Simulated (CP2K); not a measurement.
# LiF (SMILES [Li][F]) at PM6

Aim: the energy change on altering one bond length of LiF at PM6, from 2 runs. 

Program for the calculation: CP2K 2026.2.

6 further runs of the same task are left out: 4 that didn't finish, 2 set aside as unsound or not needed.

**1. Starting point**

The species is LiF (2 atoms), meant as a singlet with charge 0. As SMILES, `[Li][F]`. The coordinates come from a PBE0-D4/def2-TZVP relaxation.

Bond lengths: Li1–F2 1.560 Å.

**2. The energy at PM6**

The input, molecule.inp:

```
&FORCE_EVAL
 METHOD QUICKSTEP
 &DFT
  ! Quickstep
  &QS
   METHOD PM6
   EPS_DEFAULT 1.0E-10
   &SE
    &COULOMB
     CUTOFF [angstrom] 50
     RC_RANGE [angstrom] 0
    &END
    &EXCHANGE
     CUTOFF [angstrom] 50
     RC_RANGE [angstrom] 0
    &END
   &END
  &END
  ! isolated system
  &POISSON
   PERIODIC NONE
   POISSON_SOLVER ANALYTIC
  &END
  ! self-consistent field
  &SCF
   SCF_GUESS ATOMIC
   EPS_SCF 1.0E-06
   MAX_SCF 100
   ADDED_MOS 4
   &DIAGONALIZATION
    ALGORITHM STANDARD
   &END
   &MIXING
    METHOD DIRECT_P_MIXING
    ALPHA 0.4
   &END
  &END
  ! extra output
  &PRINT
   &MOMENTS
    PERIODIC F
    REFERENCE COM
    MAX_MOMENT 1
   &END
   &MO ON
    ENERGIES T
    OCCUPATION_NUMBERS T
    NDIGITS 6
    &EACH
     QS_SCF 0
    &END
    ADD_LAST NUMERIC
   &END
   &HIRSHFELD OFF
   &END
  &END
 &END
 &SUBSYS
  &CELL
   ABC 11.3 10.4 10.7
   PERIODIC NONE
  &END
  &COORD
   SCALED T
   Li   0.44120088   0.52099712   0.46776168
   F    0.55879912   0.47900288   0.53223832
  &END
 &END
&END

&GLOBAL
 PROJECT molecule
 RUN_TYPE ENERGY
 PRINT_LEVEL MEDIUM
&END
```

Launch:

```
$ OMP_NUM_THREADS=1 cp2k.psmp molecule.inp > molecule.out
```

What it wrote:

```text
CP2K| version string:                                       CP2K version 2026.2
[...]
 GLOBAL| Method name                                                        CP2K
[...]
 GLOBAL| Run type                                                         ENERGY
[...]
                             - Atoms:                                          2
[...]
                             - Spherical basis functions:                      8
[...]
 Number of electrons:                                                          8
[...]
     1 P_Mix/Diag. 0.40E+00    0.0     0.24909982       -16.6201802314 -1.66E+01
[...]
    16 DIIS/Diag.  0.17E-06    0.0     0.00000022       -17.6015740236 -2.71E-12
  *** SCF run converged in    16 steps ***
  Core-core repulsion energy [eV]:                             52.41943943768978
  Core Hamiltonian energy [eV]:                              -860.34013826655450
  Two-electron integral energy [eV]:                          657.91502318855555
  Electronic energy [eV]:                                    -531.38262667227673
  Total energy [eV]:                                         -478.96318723458688
  Atomic reference energy [eV]:                               475.35225897604994
  Heat of formation [kcal/mol]:                               -83.26999042101347
[...]
 SE_DIPOLE| Moment [Debye]          5.49467431      -1.80586697       2.85265246
 SE_DIPOLE| Derivative [a.u.]       0.00000000       0.00000000       0.00000000
 ENERGY| Total FORCE_EVAL ( QS ) energy [hartree]            -17.601574023556534
[...]
```

It took 0.21 s on 1 thread of Arm Neoverse V2, shared host.

**3. The distorted shape**

The input, run.inp:

```
&GLOBAL
   PROJECT_NAME run
   RUN_TYPE ENERGY
   PRINT_LEVEL MEDIUM
&END GLOBAL
&FORCE_EVAL
   METHOD QUICKSTEP
   &DFT
      &QS
         METHOD PM6
         EPS_DEFAULT 1.0E-10
         &SE
            &COULOMB
               CUTOFF [angstrom] 50
               RC_RANGE [angstrom] 0
            &END COULOMB
            &EXCHANGE
               CUTOFF [angstrom] 50
               RC_RANGE [angstrom] 0
            &END EXCHANGE
         &END SE
      &END QS
      # isolated system
      &POISSON
         PERIODIC NONE
         POISSON_SOLVER ANALYTIC
      &END POISSON
      # self-consistent field
      &SCF
         SCF_GUESS ATOMIC
         EPS_SCF 1.0E-06
         MAX_SCF 100
         ADDED_MOS 4
         &DIAGONALIZATION
            ALGORITHM STANDARD
         &END DIAGONALIZATION
         &MIXING
            METHOD DIRECT_P_MIXING
            ALPHA 0.4
         &END MIXING
      &END SCF
      &PRINT
         &MOMENTS
            PERIODIC F
            REFERENCE COM
            MAX_MOMENT 1
         &END MOMENTS
         &MO ON
            ENERGIES T
            OCCUPATION_NUMBERS T
            NDIGITS 6
            &EACH
               QS_SCF 0
            &END EACH
            ADD_LAST NUMERIC
         &END MO
         &HIRSHFELD OFF
         &END HIRSHFELD
      &END PRINT
   &END DFT
   &SUBSYS
      # box in angstrom
      &CELL
         ABC 11.5 10.5 10.8
         PERIODIC NONE
      &END CELL
      &COORD
         SCALED T
         Li   0.43355778   0.52391643   0.46326963
         F    0.56644222   0.47608357   0.53673037
      &END COORD
   &END SUBSYS
&END FORCE_EVAL
```

Launch:

```
$ OMP_NUM_THREADS=1 cp2k.psmp -i run.inp -o run.out
```

What it wrote:

```text
CP2K| version string:                                       CP2K version 2026.2
[...]
 GLOBAL| Method name                                                        CP2K
[...]
 GLOBAL| Run type                                                         ENERGY
[...]
                             - Atoms:                                          2
[...]
                             - Spherical basis functions:                      8
[...]
 Number of electrons:                                                          8
[...]
     1 P_Mix/Diag. 0.40E+00    0.0     0.24981806       -16.6556261386 -1.67E+01
[...]
    18 DIIS/Diag.  0.29E-06    0.0     0.00000080       -17.5883571142 -2.28E-11
  *** SCF run converged in    18 steps ***
  Core-core repulsion energy [eV]:                             47.05161241901254
  Core Hamiltonian energy [eV]:                              -863.22831820822432
  Two-electron integral energy [eV]:                          675.14633789560571
  Electronic energy [eV]:                                    -525.65514926042147
  Total energy [eV]:                                         -478.60353684140892
  Atomic reference energy [eV]:                               475.35225897604994
  Heat of formation [kcal/mol]:                               -74.97625466925982
[...]
 SE_DIPOLE| Moment [Debye]          6.53455577      -2.14763140       3.39252574
 SE_DIPOLE| Derivative [a.u.]       0.00000000       0.00000000       0.00000000
 ENERGY| Total FORCE_EVAL ( QS ) energy [hartree]            -17.588357114226458
[...]
```

It took 0.2 s on 1 thread of Arm Neoverse V2, shared host.

**4. Results**

Level: PM6.

```
                                                          quantity           value
                                         first shape: total energy    -17.60157 Eh
                                        first shape: dipole moment          6.45 D
                                          first shape: HOMO energy       -11.59 eV
                                          first shape: LUMO energy         3.65 eV
                                        first shape: HOMO–LUMO gap        15.25 eV
                                    first shape: heat of formation  -83.3 kcal/mol
                                     distorted shape: total energy    -17.58836 Eh
                                    distorted shape: dipole moment          7.67 D
                                      distorted shape: HOMO energy       -10.77 eV
                                      distorted shape: LUMO energy         2.60 eV
                                    distorted shape: HOMO–LUMO gap        13.37 eV
                                distorted shape: heat of formation  -75.0 kcal/mol
energy change with the Li1–F2 bond stretched from 1.560 to 1.794 Å        0.360 eV
```

With the Li1–F2 bond stretched from 1.560 to 1.794 Å the energy rises by 0.36 eV (8.3 kcal/mol). The first shape isn't relaxed at this level, so the change isn't measured from a minimum.
